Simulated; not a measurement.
```yaml
crystal:
  periodic: [false, false, false]
  atoms:
    - {symbol: C, position_ang: [-0.610853, 0.428202, -0.242119]}
    - {symbol: C, position_ang: [0.709102, -0.014899, 0.374511]}
    - {symbol: S, position_ang: [0.396042, -1.811723, 0.255953]}
    - {symbol: S, position_ang: [-0.877384, -1.071801, -1.251866]}
    - {symbol: H, position_ang: [-0.568149, 1.337929, -0.841573]}
    - {symbol: H, position_ang: [-1.399250, 0.508563, 0.508220]}
    - {symbol: H, position_ang: [1.558311, 0.250646, -0.257445]}
    - {symbol: H, position_ang: [0.884480, 0.315882, 1.398521]}
basis:
  gaussian: {orbitals: cc-pVDZ, fitting: {mean_field: cc-pVTZ-jkfit}}
hamiltonian: {xc: {name: B97M-V}}
multiplicity: 3
```

```sh
$ dft run in.yaml --threads 2 --pin off --events-out ev --progress --plain --max-ram 4352MiB
```

Output, abridged:

```
Error: YAML parse error: error: line 15 column 1: unknown field `multiplicity`, expected one of crystal, accuracy, basis, kpoints, hamiltonian, magnetization, projection, total_charge, correlation, batch, efield, external_charges, scf, relax, neb, saddle, md, ramp, phonons, dielectric, real_time, elastic, magnetic_configurations, gw, evaluate, workflow, output, checkpoint, execution
13 |   gaussian: {orbitals: cc-pVDZ, fitting: {mean_field: cc-pVTZ-jkf…
14 | hamiltonian: {xc: {name: B97M-V}}
15 | multiplicity: 3
```

In this input the input holds a key that doesn't belong there. The input was rejected before any iteration.
